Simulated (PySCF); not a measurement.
# `C#CC#CC=O`, C5H2O

Molfile (atoms numbered from 1):
```
C5H2O
     RDKit          3D

  8  7  0  0  0  0  0  0  0  0999 V2000
    2.8064    0.6174    0.4160 C   0  0  0  0  0  0  0  0  0  0  0  0
    1.6404    0.3630    0.2433 C   0  0  0  0  0  0  0  0  0  0  0  0
    0.3310    0.0802    0.0454 C   0  0  0  0  0  0  0  0  0  0  0  0
   -0.8436   -0.1786   -0.1174 C   0  0  0  0  0  0  0  0  0  0  0  0
   -2.2184   -0.4835   -0.3071 C   0  0  0  0  0  0  0  0  0  0  0  0
   -2.8517   -0.2887   -1.3114 O   0  0  0  0  0  0  0  0  0  0  0  0
    3.8207    0.8389    0.5655 H   0  0  0  0  0  0  0  0  0  0  0  0
   -2.6757   -0.9393    0.5966 H   0  0  0  0  0  0  0  0  0  0  0  0
  1  2  3  0
  2  3  1  0
  3  4  3  0
  4  5  1  0
  5  6  2  0
  1  7  1  0
  5  8  1  0
M  END
```

Method: PySCF, quadratic response B3LYP/def2-SVPD first hyperpolarisability, Taylor convention, gas phase. Geometry: GFN2-xTB.

Give the tensor of the second harmonic β(−2ω;ω,ω) at 800 nm in the axes of these coordinates.

In au, Taylor convention; rows are the first index (the induced dipole):
```
       xx     yy     zz      xy      xz     yz
x  +725.4   +7.7  +26.3  +170.4  +119.7  +13.9
y  +162.9   +1.5  +14.4   +10.8   +16.8  -15.4
z  +135.9  -14.3  -46.0   +21.5   +24.4  +13.5
```
Norm of βᵢ = ⅓ Σⱼ (βᵢⱼⱼ + βⱼᵢⱼ + βⱼⱼᵢ): 784.6 au, hyper-Rayleigh value 332.0 au.

Time and hardware: the PySCF run behind this (8 atoms in its input) took 12 s (wall time) on one thread of Arm Neoverse V1, with a peak memory of 0.54 GiB. The host was shared with other jobs.
